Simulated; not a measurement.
Job for the program: R-CCSD(T)/def2-SVPD on CHN (SMILES C#N) with ghost functions, monomers drawn apart or pushed together.

Input:
```yaml
crystal:
  periodic: [false, false, false]
  atoms:
    - {symbol: C, position_ang: [1.10801620, -0.16739859, 1.03910764]}
    - {symbol: N, position_ang: [0.22939679, 0.01627081, 1.74955533]}
    - {symbol: H, position_ang: [1.92702125, -0.33863846, 0.37684495]}
basis:
  gaussian:
    orbitals: def2-SVPD
    ghost_atoms:
      - {symbol: I, position_ang: [-4.10871745, 0.94985791, 5.27368522]}
      - {symbol: H, position_ang: [-2.86905446, 0.68003988, 4.26420222]}
magnetization: {spin_polarized: false}
correlation: {method: ccsd_t, electrons: outside_noble_gas}
scf: {lower_state_search: off}
```

Program output:

```
WARN dft: RAYON_NUM_THREADS=1 ignored (pool sized by the plan → 1); use --threads N
Functional definition: HF
these checks for a lower state are left out or cut short: stability, starts, cluster_reference, orbital_swaps, neighbouring_geometries, increment
integrals: 0.08 GiB planned
749 factors; integrals over basis functions are off by at most 8.7e-4 eV
mean field: 0.12 GiB planned
mean field evaluation 1: about -2523.5552 eV, gradient 2.6e1 eV
mean field evaluation 2: about -2523.5590 eV, gradient 2.6e1 eV
mean field evaluation 4: about -2525.3109 eV, gradient 2.2e0 eV
mean field evaluation 8: about -2525.3358 eV, gradient 1.1e-4 eV
mean field -2525.33579466 eV, -92.8043787195 hartree, gradient 1.4e-6 eV, S^2 0.000000; 0 other end points of the search recorded, 0 dependent functions left out
2 core orbitals not correlated
reference -2525.33579466 eV, -92.8043787195 hartree; 5, 5 occupied and 84, 84 virtual orbitals, 749 factors
second order -8.03292554 eV of doubles, -0.00000000 eV of singles
coupled cluster: 0.26 GiB planned
cycle   1  -7.90306080 eV  change    1.3e-1 eV  update   7.6e-2
cycle   2  -8.18511459 eV  change   -2.8e-1 eV  update   2.4e-2
cycle   3  -8.25250534 eV  change   -6.7e-2 eV  update   1.1e-2
cycle   4  -8.25507253 eV  change   -2.6e-3 eV  update   3.1e-3
cycle   5  -8.25830745 eV  change   -3.2e-3 eV  update   1.1e-3
cycle   6  -8.25859482 eV  change   -2.9e-4 eV  update   2.5e-4
cycle   7  -8.25864461 eV  change   -5.0e-5 eV  update   6.1e-5
cycle   8  -8.25868463 eV  change   -4.0e-5 eV  update   1.7e-5
cycle   9  -8.25868891 eV  change   -4.3e-6 eV  update   5.2e-6
perturbative correction -0.36003581 eV, -0.0132310720 hartree
Total energy: -2533.95451938 eV, -93.1211110112 hartree
Checks for a lower state left out: stability, starts, cluster_reference, orbital_swaps, neighbouring_geometries, increment
```

Self-consistency was reached.

Cost: about 2.9 core-seconds (a rough figure).
